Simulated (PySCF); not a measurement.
One of the candidates below gave these computed data.

All candidates are C4H3N.

| technique | computed result |
| --- | --- |
| Couplings | largest of the computed one-bond spin–spin couplings (means over like bonds): 13C–1H +278.9, 13C–13C +219.8, 13C–1H +150.8 (×2), 13C–13C +86.5, 15N–13C -16.4, 15N–13C -7.1 Hz [B3LYP/pcJ-1] |
| Rotational structure | rotational constants A, B, C: 20.746, 3.052, 2.706 GHz [PBE0-D3(BJ)/def2-SVP] |
| UV, first state | lowest singlet excitation: 6.38 eV (194 nm, f = 0.000) [TDDFT CAM-B3LYP/def2-SVPD] |
| 1H NMR | chemical shifts (computed TMS as zero) by class: 4.12 (2 H), 2.34 (1 H) ppm [GIAO PBE0/pcSseg-1] |
| NMR, other nuclei | isotropic shieldings of nuclei other than C and H, by class: 84 (1 N) ppm [GIAO PBE0/pcSseg-1] |
| Valence photoelectron | vertical ionisation energy: 10.96 eV [ΔSCF CAM-B3LYP/def2-SVPD] |
| 13C NMR | chemical shifts (computed TMS as zero) by class: 184.9 (1 C), 80.4 (1 C), 77.6 (1 C), 30.7 (1 C) ppm [GIAO PBE0/pcSseg-1] |
| Dipole | 3.62 D [CAM-B3LYP/def2-SVPD] |
| Polarisability | 49.6 au [CAM-B3LYP/def2-SVPD] |

Electronic properties: PySCF, gas phase, density fitting. Levels stand in brackets. Isolated species at its PBE0-D3(BJ)/def2-SVP geometry, gas phase. NMR values are class means; diastereotopic atoms form classes of their own.

Task: Which candidate is it?
A. `[C-]#[N+]C#CC`
B. `C#CC1=NC1`
C. `[C-]#[N+]CC#C`

Result: C. It is `[C-]#[N+]CC#C`. Numbering: `[C-:1]#[N+:2][CH2:3][C:4]#[CH:5]`. 4 carbons fall into 4 classes; from least to most shielded: isocyanide carbon [C1] (184.9 ppm), terminal alkyne carbon [C5] (80.4 ppm), alkyne carbon [C4] (77.6 ppm), sp3 carbon bound to nitrogen [C3] (30.7 ppm). Hydrogen classes from least to most shielded: 2 H on an sp3 carbon bound to nitrogen, C3 (4.12 ppm), 1 H on a terminal alkyne carbon, C5 (2.34 ppm). The other shieldings belong to: 84 ppm, isocyanide nitrogen [N2]. The couplings run between: +278.9 Hz, terminal alkyne carbon [C5] and its hydrogen; +219.8 Hz, alkyne carbon [C4] and terminal alkyne carbon [C5]; +150.8 Hz, sp3 carbon bound to nitrogen [C3] and its hydrogen (with 1 like pair); +86.5 Hz, sp3 carbon bound to nitrogen [C3] and alkyne carbon [C4]; -16.4 Hz, isocyanide nitrogen [N2] and sp3 carbon bound to nitrogen [C3]; -7.1 Hz, isocyanide nitrogen [N2] and isocyanide carbon [C1]. The first electron is taken from the HOMO, whose largest Löwdin shares are 0.40 on the terminal alkyne carbon, 0.38 on the alkyne carbon and 0.08 on the sp3 carbon bound to nitrogen. The optimised geometry has point group Cs and is an asymmetric top.

The others, at the same levels:
- `C#CC1=NC1` fails: its computed lowest singlet excitation is 4.34 eV (286 nm, f = 0.000) (against 6.38 eV), vertical ionisation energy is 10.27 eV (against 10.96 eV) and static isotropic polarisability is 52.4 au (against 49.6 au).
- `[C-]#[N+]C#CC` fails: its computed 13C shifts are 184.6 (1 C), 66.4 (1 C), 53.9 (1 C), 3.3 (1 C) ppm, 1H shifts are 2.00 (3 H) ppm and rotational constant A is 158.079 GHz (against 20.746 GHz).

Wall-clock times with 8 atoms in the input: PBE0/pcSseg-1 NMR shielding (2 runs), 4.8 to 5.3 s each; PBE0-D3(BJ)/def2-SVP geometry optimisation (2 runs), 14 to 15 s each; B3LYP/pcJ-1 indirect spin-spin coupling, 14 s; TDDFT CAM-B3LYP/def2-SVPD (2 runs), 43 to 46 s each. They ran on one thread of Arm Neoverse V1 (where recorded). The times give a sense of scale, and aren't a controlled comparison. Some hosts were shared with other jobs.
